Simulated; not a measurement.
`C/C=C/C(F)F`, charge 0, multiplicity 1.

(1) Give a relaxed structure at PBE0-D4/def2-TZVP (the Gaussian-basis code of the program). (Best estimate.)

Results:

(1) The calculation gave: 
Cartesian coordinates in Å:
```
C 0.437 0.413 1.866
C -0.044 -0.237 0.618
C 0.110 0.260 -0.600
C -0.378 -0.405 -1.839
F -1.184 0.447 -2.536
F -1.107 -1.515 -1.564
H 1.131 -0.242 2.402
H -0.398 0.605 2.547
H 0.941 1.359 1.664
H -0.561 -1.187 0.726
H 0.622 1.204 -0.766
H 0.431 -0.702 -2.517
```
This is one stationary point; other conformers may exist.

Wall time of a run on this molecule: PBE0-D4/def2-TZVP vibrational analysis, 2.9 min. It ran on 4 threads of Arm Neoverse V1. Shared host; development build.
